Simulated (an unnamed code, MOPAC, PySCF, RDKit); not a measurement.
Noncovalent pair: C2H4 (SMILES C=C) (first 6 atoms) with C2H2 (SMILES C#C); geometry from B3LYP-D3(BJ)/def2-TZVP, rigid monomers moved along the line of their centres of mass till C2···H9 is 2.51 Å.
(charge 0, multiplicity 1):
```xyz
10

C     -0.717    -0.188    -0.118
C      0.604    -0.087    -0.162
H     -1.357     0.685    -0.164
H     -1.213    -1.148    -0.036
H      1.243    -0.960    -0.117
H      1.099     0.873    -0.245
C      0.055     0.135     3.339
C      0.098     0.234     4.531
H      0.018     0.047     2.277
H      0.136     0.321     5.589
```

Counterpoise-corrected where a basis set is named; no monomer relaxation. Rows marked so take none. RDKit's UFF carries no charges.

Cores are frozen in the correlated methods. Rows in 6-31G* carry no dispersion term and start afresh at each structure (6-31G* with six Cartesian d functions). MP2/6-31G* freezes PySCF's default core. The state that PM7 reach isn't checked; PM7 holds dispersion and hydrogen-bond terms.

Codes used: unnamed code (Gaussian basis) for Hartree–Fock, density functionals and correlated methods; MOPAC for PM7 (differences of heats of formation); PySCF for 6-31G* rows; RDKit for the force fields. Each number belongs to the level named beside it.

```tsv
level	interaction energy (kcal/mol)
MMFF94	2.02
UFF	1.88
PM7	-0.96
HF/aug-cc-pVDZ	1.02
HF/aug-cc-pVTZ	0.96
B3LYP/def2-TZVPPD	[?]
MP2/6-31G* (no counterpoise)	[?]
SCS-MP2/aug-cc-pVDZ	-0.17
CCSD/aug-cc-pVDZ	-0.17
```

Q: Fill in the missing entries.

A: 
- B3LYP/def2-TZVPPD, interaction energy (kcal/mol): 0.18
- MP2/6-31G* (no counterpoise), interaction energy (kcal/mol): -1.65

The unnamed code is a program for electronic structure.
